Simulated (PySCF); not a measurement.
## Relatives of pyrazine: proton affinities (298 K, kJ/mol) at the best site tried

Computed at ωB97X-D3(BJ)/def2-TZVP // PBE0-D3(BJ)/def2-SVP with PySCF (density fitting, grid level 2). Enthalpies at 298.15 K use unscaled PBE0-D3(BJ)/def2-SVP harmonic frequencies.

Starting point: pyrazine, `c1cnccn1` (C4H4N2), 887 (`c1c[nH+]ccn1`).

| molecule | value | change | site or products |
| --- | --- | --- | --- |
| `c1cn[nH]n1` (C2H3N3) | 838 | -48 | `c1c[nH+][nH]n1` |
| 1,3,5-triazine, `c1ncncn1` (C3H3N3) | 854 | -33 | `c1nc[nH+]cn1` |
| thiazole, `c1cscn1` (C3H3NS) | 916 | 29 | `c1csc[nH+]1` |
| `c1ccnnc1` (C4H4N2) | 927 | 40 | `c1cc[nH+]nc1` |
| imidazole, `c1c[nH]cn1` (C3H4N2) | 959 | 72 | `c1c[nH+]c[nH]1` |

Gas phase, one low conformer a species, no spin-orbit coupling; the best conformer of a species may have been missed, which can turn small differences round.

Task: How does the value change on going from the starting point to `c1cncnc1` (C4H4N2)?

Result: It rises by 14 to 901 (`c1cnc[nH+]c1`).

Differences come from unrounded values, so a last digit can differ from that of the printed terms.

Time and hardware: 7 timed runs behind this (inputs of 8 to 10 atoms) took 4.4 to 7.8 min of wall time each (median 5.9 min), on one thread of various AMD EPYC, Arm Neoverse and Intel Xeon processors. The hosts were shared, so the times are rough.
